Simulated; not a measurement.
Trial structure: CH3 (intended: SMILES [CH3]), every atom displaced at random, sigma 0.10 A.

```xyz
4

C     -0.1097     0.0207     0.0066
H      1.1215    -0.1955    -0.0797
H     -0.7253    -0.7871    -0.0174
H     -0.2865     0.9620     0.0905
```
Charge 0, spin multiplicity 2.

Problem. Does this structure survive relaxation with PBE/cc-pVDZ, unrestricted as run, and what comes out?

Solution. After 5 energy evaluations the energy has fallen by 20.9 kcal/mol and the intended bonds are there. The end point (D3h): minimum.

Final geometry:
Distances (Å): C1–H2 1.098, C1–H3 1.098, C1–H4 1.098; angles (°): H2–C1–H3 120.0, H2–C1–H4 120.0, H3–C1–H4 120.0.

At the end point <S²> = 0.75. Bonds are judged by distance (1.2 times the sum of covalent radii, 1.32 for bridging hydrogen, 1.5 where pieces are held stiffly; atoms across a flat four-ring of two O, N, S or halogen bridges, and doubly bridged s-block atoms, are not joined).
